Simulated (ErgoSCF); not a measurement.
**CH5Al (AlH2Me): UBLYP/6-311G(d)**

Aim: the energy change on altering one bond length of CH5Al (AlH2Me) at UBLYP/6-311G*, from 2 runs. 

The results are computed with ErgoSCF 3.8.

6 further runs of the same task are left out: 2 that didn't finish, 4 set aside as unsound or not needed.

## Step 1: The system as given

CH5Al has 7 atoms, charge 0, and is taken as a singlet. SMILES: `[H][Al]([H])[CH3]`. The shape comes from GFN2-xTB, which is rough for such elements, and wasn't checked as a minimum.

Bond lengths: Al1–C4 1.985 Å, Al1–H2 1.551 Å, Al1–H3 1.551 Å, C4–H5 1.097 Å, C4–H6 1.098 Å, C4–H7 1.098 Å. Angles: Al1–C4–H5 113.2°, Al1–C4–H6 112.2°, Al1–C4–H7 112.2°, H2–Al1–C4 123.8°, H3–Al1–C4 123.7°, H5–C4–H6 106.1°, H5–C4–H7 105.9°, H6–C4–H7 106.7°, H2–Al1–H3 112.5°.

## Step 2: The energy at UBLYP/6-311G(d)

mol.xyz reads:

```xyz
7
CH5Al
Al     0.532240     0.925980    -0.002840
H      2.079610     1.030730     0.039470
H     -0.157080     2.315610    -0.032820
C     -0.456800    -0.794540    -0.002750
H     -0.578610    -1.223840    -1.005100
H     -1.469240    -0.690290     0.408830
H      0.049890    -1.563640     0.595200
```

The run is started by

```sh
$ ergo -m mol.xyz -e 'set_nthreads(1)' -e 'charge = 0' -e 'tmpdir = "."' -e 'scf.max_number_of_iterations = 80' -e 'basis = "6-311Gs"' -e 'scf.convergence_threshold = 1e-06' -e 'scf.starting_guess_disturbance = 0.02' -e 'scf.use_diagonalization = 1' -e 'scf.output_mulliken_pop = 1' -e 'scf.force_unrestricted = 1' -e 'run "BLYP"'
```

What it wrote, cut to the lines that bear on the results:

```text
[...]
INDF Weighted mixed functional:
[...]
INSC Energy   1 =       -147.48714181922
[...]
INDE E_LUMO =         -0.07217665135
[...]
INSC Energy  14 =       -283.50195268136  ( diff     -0.000000000185764 )
[...]
RESC CONVERGED after  14 iterations.
RESC FINAL ENERGY:       -283.50195268136
RESC FINAL <S2> =          0.00000000004
[...]
INSC SCF: dipole_moment_x [atomic units] =      -0.17313985
INSC SCF: dipole_moment_y [atomic units] =      -0.30458226
INSC SCF: dipole_moment_z [atomic units] =      -0.00927029
[...]
```

Run time: 14 s. Hardware: 1 thread of Intel Xeon at 2.50GHz (Skylake/Cascade Lake), shared host; peak memory 0.27 GiB.

## Step 3: The distorted shape at the same level

geom.xyz reads:

```xyz
7

Al     0.633440     0.915560    -0.043980
H      2.180810     1.020310    -0.001670
H     -0.055880     2.305190    -0.073960
C     -0.355600    -0.804960    -0.043890
H     -0.477410    -1.234260    -1.046240
H     -1.469240    -0.690290     0.408830
H      0.151090    -1.574060     0.554060
```

The run is started by

```sh
$ ergo -m geom.xyz -e 'set_nthreads("env")' -e 'scf.use_diagonalization = 1' -e 'scf.convergence_threshold = 1e-06' -e 'basis = "6-311Gs"' -e 'scf.starting_guess_disturbance = 0.02' -e 'tmpdir = "."' -e 'scf.force_unrestricted = 1' -e 'scf.output_mulliken_pop = 1' -e 'scf.max_number_of_iterations = 80' -e 'run "BLYP"'
```

What it wrote, cut to the lines that bear on the results:

```text
[...]
INDF Weighted mixed functional:
[...]
INSC Energy   1 =       -147.42502584448
[...]
INDE E_LUMO =         -0.07255901602
[...]
INSC Energy  26 =       -283.49682909124  ( diff     -0.000000000022681 )
[...]
RESC CONVERGED after  26 iterations.
RESC FINAL ENERGY:       -283.49682909124
RESC FINAL <S2> =          0.00000000000
[...]
INSC SCF: dipole_moment_x [atomic units] =      -0.13630417
INSC SCF: dipole_moment_y [atomic units] =      -0.30423770
INSC SCF: dipole_moment_z [atomic units] =      -0.02318932
[...]
```

Wall time 27 s (1 thread of Intel Xeon at 2.50GHz (Skylake/Cascade Lake), shared host); peak memory 0.28 GiB.

## Step 4: What came out

Level: UBLYP/6-311G*.

```
                                                         quantity          value
                                        first shape: total energy  -283.50195 Eh
                                       first shape: dipole moment         0.89 D
                                    distorted shape: total energy  -283.49683 Eh
                                   distorted shape: dipole moment         0.85 D
energy change with the C4–H6 bond stretched from 1.098 to 1.208 Å       0.139 eV
```

What this shows: With the C4–H6 bond stretched from 1.098 to 1.208 Å the energy rises by 0.14 eV (3.2 kcal/mol). The first shape isn't relaxed at this level, so the change isn't measured from a minimum. Mulliken charges (distorted shape) run from -1.00 on C4 to +0.88 on Al1.
